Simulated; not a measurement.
System: rutile PbO₂. Method: r²SCAN-D4 (plane waves, PAW).

Run with plane-wave cutoff 560 eV, 12×12×16 k mesh (along the axes of the cell as run), Fermi–Dirac smearing 0.05 eV, scalar-relativistic PAW data made under PBE.

The cell is scaled about its equilibrium volume:

Shape and atoms are relaxed at each volume.

```json
[
 {"V (Å³/atom)": "13.445", "P (GPa)": "6.33", "direct gap at Γ (eV)": "0.407", "smallest gap on the k mesh (eV)": "0.004", "c (Å)": "3.393"},
 {"V (Å³/atom)": "13.726", "P (GPa)": "2.95", "direct gap at Γ (eV)": "0.461", "smallest gap on the k mesh (eV)": "0.026", "c (Å)": "3.398"},
 {"V (Å³/atom)": "14.006", "P (GPa)": "0.00", "direct gap at Γ (eV)": "0.500", "smallest gap on the k mesh (eV)": "0.018", "c (Å)": "3.403"},
 {"V (Å³/atom)": "14.286", "P (GPa)": "-2.59", "direct gap at Γ (eV)": "0.530", "smallest gap on the k mesh (eV)": "0.013", "c (Å)": "3.407"},
 {"V (Å³/atom)": "14.566", "P (GPa)": "-4.83", "direct gap at Γ (eV)": "0.548", "smallest gap on the k mesh (eV)": "0.015", "c (Å)": "3.410"}
]
```

The smallest gap on the k mesh (0.02 eV at the equilibrium volume) lies elsewhere than Γ–Γ. It is below the smearing width and changes unevenly with volume, so it does not show a true band gap: the bands may touch or cross between the mesh points.

Spin–orbit coupling is not included; it can change the bands on the scale of these smallest gaps.
